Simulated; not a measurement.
## Al2CdS4 (I-4, No. 82)

All values below come from PBEsol (plane waves, PAW).

Settings: plane-wave cutoff 500 eV, 10×10×10 k mesh, Fermi–Dirac smearing 0.05 eV, scalar-relativistic PAW data made under PBE.

Cell: relaxed at this level.

| Item | Value |
|---|---|
| equilibrium volume per atom | 22.11 Å³/atom |
| equilibrium lattice constant a | 5.528 Å |
| lattice parameter c | 10.128 Å |
| band gap | 2.82 eV (on the SCF k mesh) |

Spin–orbit coupling is not included.

Static lattice: no zero-point or thermal effects.

Computing time: about 7 core-minutes (a rough figure).
